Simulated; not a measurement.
# SiH3Cl (singlet): trial inputs and their diagnosis at distance Cl1–H2 along a hydrogen transfer = 1.622 Å

1 input is run for SiH3Cl (singlet) as typed; the log has to tell whether the result can be used and what must change.

The runs use an electronic-structure code, Gaussian basis; the settings change from run to run.

## 1. The system

The geometry derives from fragments relaxed apart (PBE0/def2-TZVP) and kept rigid, so it is no stationary point. A hydrogen atom is moved between rigid fragments.

5 atoms, charge 0, spin multiplicity 1.

Atoms are counted from 1 here; the program's logs count them from 0.

Bond lengths: Cl1–H2 1.622 Å, H2–Si3 1.497 Å, Si3–H4 1.526 Å, Si3–H5 1.526 Å. Angles: Cl1–H2–Si3 180.0°, H2–Si3–H4 113.7°, H2–Si3–H5 113.7°, H4–Si3–H5 91.2°.

Geometry (Å):

```
Cl   -1.4536    0.0265    0.0000
H     0.1684    0.0265    0.0000
Si    1.6654    0.0265    0.0000
H     2.2776   -0.8478    1.0900
H     2.2776   -0.8478   -1.0900
```

## 2. Input 1

in.yaml

```yaml
crystal:
  periodic: [false, false, false]
  atoms:
    - {symbol: Cl, position_ang: [-1.453603, 0.026478, 0.000000]}
    - {symbol: H, position_ang: [0.168397, 0.026478, 0.000000]}
    - {symbol: Si, position_ang: [1.665397, 0.026478, 0.000000]}
    - {symbol: H, position_ang: [2.277578, -0.847806, 1.090012]}
    - {symbol: H, position_ang: [2.277578, -0.847806, -1.090012]}
basis:
  gaussian: {orbitals: cc-pVDZ}
magnetization: {spin_polarized: false}
hamiltonian: {xc: {name: B3LYP}}
correlation: {method: sc_nevpt2, electrons: outside_noble_gas, diis_vectors: 12}
```

On the command line:

```
$ dft run in.yaml --threads 1 --pin off --events-out ev --progress --plain --max-ram 2393MiB
```

The program printed:

```text
Error: "diis_vectors" apply only to coupled cluster; leave them out
```

Run time: 0.03 s. Hardware: 1 thread of Arm Neoverse V2, shared host.

Diagnosis: The run was refused. It says: «"diis_vectors" apply only to coupled cluster». 

## 3. How the runs ended

| input | level | ended | cause | time |
| --- | --- | --- | --- | --- |
| 1 | 'sc_nevpt2'/cc-pVDZ | refused | "diis_vectors" apply only to coupled cluster | 0.03 s |

1 refused.
